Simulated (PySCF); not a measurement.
Delta-SCF ions had no search for a lower state. Excitations are Tamm–Dancoff values on a coarser integration grid. The basis has no diffuse functions, so Rydberg states are missing or too high.

Cartesian coordinates (Å):
SMILES: C=C1CC1
```xyz
10

C      1.6127    -0.3305    -0.3115
C      0.3463    -0.0710    -0.0669
C     -0.6925     0.9261     0.1859
C     -1.0090    -0.5774     0.1428
H      1.9643    -1.3470    -0.4424
H      2.3455     0.4638    -0.3900
H     -1.0406     1.5383    -0.6383
H     -0.7190     1.4195     1.1508
H     -1.2433    -1.0703     1.0794
H     -1.5644    -0.9515    -0.7097
```
Charge 0, multiplicity 1.

Predict the vertical ionisation energy (Delta-SCF), dipole moment and T1 excitation (TDA) from TPSSh-D3(BJ)/def2-TZVP // B3LYP-D3(BJ)/def2-TZVP run with PySCF.


```json
{
 "vertical ionisation energy (Delta-SCF)": "9.58 eV",
 "dipole_moment": "0.42 D",
 "T1 excitation (TDA)": "4.38 eV"
}
```
